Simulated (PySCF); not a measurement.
Input for PySCF: R-BP86/6-31G* on Si2H6 (SMILES [SiH3][SiH3]), a point of a bond scan (R = 6.330 Å).

```python
from pyscf import gto, scf, dft, mp
from pyscf.data.elements import chemcore

mol = gto.M(
    atom='''
    Si   -1.16818991    0.09529470   -0.01499423
    Si    5.14003560   -0.41929668    0.06597461
    H    -1.74824247   -0.84295055   -1.00657633
    H    -1.56707583    1.47655437   -0.37970226
    H    -1.72749062   -0.22223836    1.32155194
    H     5.53892152   -1.80055635    0.43068264
    H     5.72008816    0.51894857    1.05755671
    H     5.69933631   -0.10176362   -1.27057156
    ''',
    basis='6-31g*',
    cart=True,
    charge=0, spin=0, verbose=3, max_memory=1800)
mf = dft.RKS(mol, xc='b88,p86')
mf.conv_tol = 1e-8
mf.max_cycle = 100
mf.kernel()
if not mf.converged:
    mf = mf.newton().run(mf.mo_coeff, mf.mo_occ)
```

Question: Predict the final total energy.

Answer: -582.4423 hartree.
